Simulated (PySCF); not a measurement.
# doublet [S2F2]+ at 5 levels

Wanted: a comparison of 5 runs (U-revPBE/6-311+G**, UB3LYP/6-311+G**, UBLYP/6-311+G**, UPBE/6-311+G**, UTPSS/6-311+G**) of doublet [S2F2]+. Input form: a Python script.

Program for the calculation: PySCF 2.14.0.

2 further runs of the same task are left out: 2 set aside as unsound or not needed.

## Step 1: Starting point

The species is [S2F2]+ (4 atoms), meant as a doublet with charge +1. SMILES of the parent species: `FSSF`. Geometry: relaxed at GFN2-xTB. That shape belongs to the parent species and isn't relaxed for this state.

Bond lengths: F1–S2 1.695 Å, S2–S3 1.921 Å, S3–F4 1.694 Å. Angles: F1–S2–S3 106.1°, S2–S3–F4 105.9°.

## Step 2: The energy at U-revPBE/6-311+G(d,p) (run 1)

Contents of mol.xyz:

```xyz
4
F2S2
F     -1.807340    -0.221690    -0.627860
S     -0.459150     0.805490    -0.623660
S      1.055580    -0.303530    -0.217800
F      1.210900    -0.280260     1.469320
```

Contents of job.py:

```python
from pyscf import gto, dft

molecule = gto.M(
    atom='mol.xyz',
    basis='6-311+g**',
    spin=1,
    verbose=3,
    max_memory=1860,
    charge=1,
)

mf = dft.UKS(molecule)
mf.xc = 'revpbe'
mf.grids.level = 5
mf.conv_tol = 1e-10
mf.kernel()
if not mf.converged:
    mf = mf.newton().run(mf.mo_coeff, mf.mo_occ)

etot = mf.e_tot
print('E(%s) = %.9f' % ('REVPBE', etot))
```

Launch:

```
$ OMP_NUM_THREADS=1 python job.py
```

Output:

```text
WARN: HOMO -0.27707478880905 >= LUMO -0.277074788809049

WARN: HOMO -0.557338333112416 >= LUMO -0.556449386468409

converged SCF energy = -995.501844709845  <S^2> = 0.75637705  2S+1 = 2.0063669
E(REVPBE) = -995.501844710
```

Wall time 45 s (1 thread of Arm Neoverse V1, shared host); peak memory 0.55 GiB.

## Step 3: The energy at UB3LYP/6-311+G(d,p) (run 2)

Contents of calc.py:

```python
from pyscf import gto, dft

system = gto.M(
    atom='F -1.807340 -0.221690 -0.627860; S -0.459150 0.805490 -0.623660; S 1.055580 -0.303530 -0.217800; F 1.210900 -0.280260 1.469320',
    verbose=3,
    charge=1,
    basis='6-311+g**',
    spin=1,
    max_memory=1860,
)

mf = dft.UKS(system, xc='b3lyp')
mf.grids.level = 5
mf.conv_tol = 1e-10
mf.kernel()
if not mf.converged:
    mf = mf.newton().run(mf.mo_coeff, mf.mo_occ)

e_final = mf.e_tot
print('E = %.10f Eh' % e_final)
```

Launch:

```
$ OMP_NUM_THREADS=1 python calc.py
```

Output:

```text
WARN: HOMO -0.292656384713439 >= LUMO -0.292656384713438

converged SCF energy = -995.718895732266  <S^2> = 0.76640065  2S+1 = 2.0163339
E = -995.7188957323 Eh
```

Run time: 50 s. Hardware: 1 thread of Arm Neoverse V1, shared host; peak memory 0.55 GiB.

Runs 3 to 4 aren't shown in full; the table further down has their settings and results.

## Step 4: A single-point energy at UTPSS/6-311+G(d,p) (run 5)

Contents of geometry.xyz:

```xyz
4
F2S2
F     -1.807340    -0.221690    -0.627860
S     -0.459150     0.805490    -0.623660
S      1.055580    -0.303530    -0.217800
F      1.210900    -0.280260     1.469320
```

Contents of run.py:

```python
from pyscf import gto, dft

mol = gto.M(
    atom='geometry.xyz',
    max_memory=1860,
    charge=1,
    verbose=3,
    basis='6-311+g**',
    spin=1,
)

mf = dft.UKS(mol)
mf.xc = 'tpss'
mf.conv_tol = 1e-10
mf.grids.level = 5
mf.kernel()
if not mf.converged:
    mf = mf.newton().run(mf.mo_coeff, mf.mo_occ)

e_tot = mf.e_tot
print(f'total energy: {e_tot:.8f} hartree')
```

Launch:

```
$ OMP_NUM_THREADS=1 python run.py
```

Output:

```text
WARN: HOMO -0.282945705808753 >= LUMO -0.282945705808759

converged SCF energy = -995.764066377725  <S^2> = 0.75907316  2S+1 = 2.0090527
total energy: -995.76406638 hartree
```

Run time: 1.7 min. Hardware: 1 thread of Arm Neoverse V1, shared host; peak memory 0.61 GiB.

## Step 5: Overview of the runs

```tsv
run	level	energy (Eh)	HOMO energy (eV)	LUMO energy (eV)	⟨S²⟩	wall time
1	U-revPBE/6-311+G**	-995.501845	-14.45	-14.34	0.756	45 s
2	UB3LYP/6-311+G**	-995.718896	-15.54	-13.91	0.766	50 s
3	UBLYP/6-311+G**	-995.714058	-14.37	-14.28	0.756	65 s
4	UPBE/6-311+G**	-995.191592	-14.51	-14.41	0.756	52 s
5	UTPSS/6-311+G**	-995.764066	-14.60	-14.40	0.759	1.7 min
```

## Step 6: Summary of results

| quantity | value |
| --- | --- |
| run 5: total energy | -995.76407 Eh |
| run 5: HOMO energy (highest over α and β) | -14.60 eV |
| run 5: LUMO energy (lowest over α and β) | -14.40 eV |
| run 5: ⟨S²⟩ | 0.759 |

**Reading.** Totals of different functionals can't be ranked against each other. All runs together took 5.2 min, the longest 1.7 min.
